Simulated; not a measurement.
Species: C₃H₉ClSi, charge 0, multiplicity 1. SMILES: C[Si](C)(C)Cl
Coordinates optimised at B3LYP-D3(BJ)/def2-TZVP:
```xyz
14

Si    -0.0511     0.1244    -0.3069
Cl     0.2680    -0.6522     1.6091
C     -1.7444    -0.4328    -0.8596
C      1.2876    -0.5566    -1.4147
C      0.0483     1.9836    -0.1788
H     -2.5174    -0.0672    -0.1816
H     -1.8077    -1.5218    -0.8893
H     -1.9624    -0.0520    -1.8609
H      1.2502    -1.6467    -1.4491
H      2.2767    -0.2630    -1.0593
H      1.1666    -0.1798    -2.4338
H     -0.1124     2.4418    -1.1583
H     -0.7094     2.3699     0.5050
H      1.0268     2.2990     0.1872
```


Property: enthalpy of formation at 298 K (from the atomisation energy, B3LYP-D3(BJ)/def2-TZVP harmonic zero-point and thermal terms from the program, and the atoms' enthalpies of formation in the G2/97 table, which holds older values for B and Si; no spin-orbit terms, and no core term in the frozen-core levels), in kcal/mol. Correlated levels leave the core frozen unless marked. UHF or UKS for open shells. Spin-orbit coupling is left out. No relativistic terms. The coupled-cluster limit lacks core correlation, which all-electron functionals hold. CBS(X,Y): correlation extrapolated as X^-3; Hartree-Fock from the larger set.

Measured: -84.3 kcal/mol (CRC Handbook, as tabulated in the package chemicals); it holds spin-orbit and relativistic effects, which these rows lack, and core correlation, which the frozen-core levels lack. This is an older compilation, not checked against later work.

```json
[
 {"level": "HF/cc-pV(D+d)Z", "program": "unnamed code", "enthalpy of formation at 298 K (kcal/mol)": "225.2", "error against measurement": "309.5"},
 {"level": "B3LYP-D4/def2-TZVPD", "program": "unnamed code + dftd4", "enthalpy of formation at 298 K (kcal/mol)": "-80.5", "error against measurement": "3.8"},
 {"level": "r2SCANh/def2-TZVPD", "program": "unnamed code", "enthalpy of formation at 298 K (kcal/mol)": "-80.6", "error against measurement": "3.7"},
 {"level": "wB97M-V/def2-TZVPD", "program": "unnamed code", "enthalpy of formation at 298 K (kcal/mol)": "-86.2", "error against measurement": "-1.9"},
 {"level": "MP2/6-31G*", "program": "unnamed code", "enthalpy of formation at 298 K (kcal/mol)": "26.4", "error against measurement": "110.7"},
 {"level": "CCSD/6-31G*", "program": "unnamed code", "enthalpy of formation at 298 K (kcal/mol)": "41.4", "error against measurement": "125.7"},
 {"level": "CCSD(T)/CBS(cc-pV(T+d)Z,cc-pV(Q+d)Z)", "program": "unnamed code", "enthalpy of formation at 298 K (kcal/mol)": "-85.0", "error against measurement": "-0.7"}
]
```
